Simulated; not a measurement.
System: rock-salt CsF. Method: BLYP (PAW).

Total energies, extrapolated to zero smearing (they compare only within this program, potentials and cutoff; free atoms with spin allowed, lowest state found):

```
system                  energy (eV/atom)
----------------------  ----------------
rock-salt CsF, relaxed        -3251.4234
free Cs atom                  -5688.9992
free F atom                    -806.9496
```

Task: Work out the cohesive energy per atom.

Result: E_coh = [1 × (-5688.9992) + 1 × (-806.9496)]/2 − (-3251.4234) = 3.45 eV/atom. The reference value is 3.69 ± 0.03 eV/atom (worked out here from tabulated enthalpies at 298 K, copied from a table, unchecked, brought to a static lattice with a Debye model, atoms in their spin–orbit ground levels; inputs from the CRC Handbook), a difference of -0.24 eV/atom.

The PAW data were made under PBE.

Note: the cell is over a tenth larger than the published one (another phase or state, or a fault of the published cell, is possible).
